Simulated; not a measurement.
Reactions of `CC(O)=CCl`.

Isolated molecules relaxed with PBE0-D4/def2-TZVP; ΔE leaves out vibrations. CCSD(T)/CBS is the MP2 limit (def2-TZVPP, def2-QZVPP) plus CCSD(T) − MP2 in def2-TZVPP, frozen cores. This one scheme is used for every species, atoms too. Double bonds are as drawn, so ΔE can hold a change between cis and trans. Open shells (•) are unrestricted, without spin–orbit coupling. Spin–orbit coupling would lower the free atoms: a little for C, Cl, O. One conformer a species, not always the lowest.

```
                                  reaction  CCSD/CBS(def2) (eV)  CCSD(T)/CBS(def2) (eV)
    `C/C(O)=C/Cl` → 3 C• + Cl• + 5 H• + O•                40.36                   41.10
 `C/C(O)=C/Cl` + `SS` → `CSS` + `O/C=C\Cl`                 0.22                    0.21
                `C/C(O)=C/Cl` → `ClC1CCO1`                 0.69                    0.71
`C/C(O)=C/Cl` + HCl → `C/C(Cl)=C\Cl` + H₂O                 0.11                    0.09
```

Largest T1 diagnostic: 0.012, for `O/C=C\Cl`.

Wall times of runs on species here: PBE0-D4/def2-TZVP vibrational analysis (7 runs), 0.8 to 89 s each. They ran on 2 to 4 threads of various Arm Neoverse and Intel Xeon processors (where recorded). Some shared hosts; development build.
